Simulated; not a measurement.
GaBHS⁺, triplet in cc-pVDZ: errors against UCCSDT(Q)

Geometry: that of the GaBHS, quartet, kept fixed.

```xyz
4

B    -0.0089   -1.3126    1.0907
S     0.0477    0.3401    1.5032
Ga   -0.0405    0.0498   -0.8382
H     1.3788   -0.1826   -1.5384
```

Basis cc-pVDZ. Correlated methods freeze the noble-gas cores and the filled d shells of p-block atoms, which leaves 12 electrons in 44 orbitals. Prefix R: restricted or restricted open-shell reference; prefix U: unrestricted. No spin–orbit coupling is included, and no scalar relativity.

Full CI isn't at hand for all of this; UCCSDT(Q) serves as the reference, and is uncertain by the last step of the cluster series or more. The frozen core follows each run's orbitals, which can shift R against U totals by a few meV for light atoms and by up to 0.1 eV past Ca.

```
UHF ⟨S²⟩                          : 2.038
T1 diagnostic (RCCSD)             : 0.0388
largest doubles amplitude (RCCSD) : 0.042
T1 diagnostic (UCCSD)             : 0.0324
```

```csv
level,E − E(UCCSDT(Q)) (kJ/mol),wall time
UHF,699.5,–
UMP2,116.9,–
UCCSD,41.1,–
UCCSD(T),7.1,18 s
UCCSDT,2.7,–
```

Run but not shown, since their state, orbitals or frozen core can't be matched to the reference's or they repeat it: RHF, RMP2, RCCSD, RCCSD(T), BCCD(T), RCCSDT, RCCSDT(Q).

Times hold each run's SCF and search for its determinant on a shared host, so for small cases they say little of a method's own cost; they ran on 1 thread of AMD EPYC 7B13.
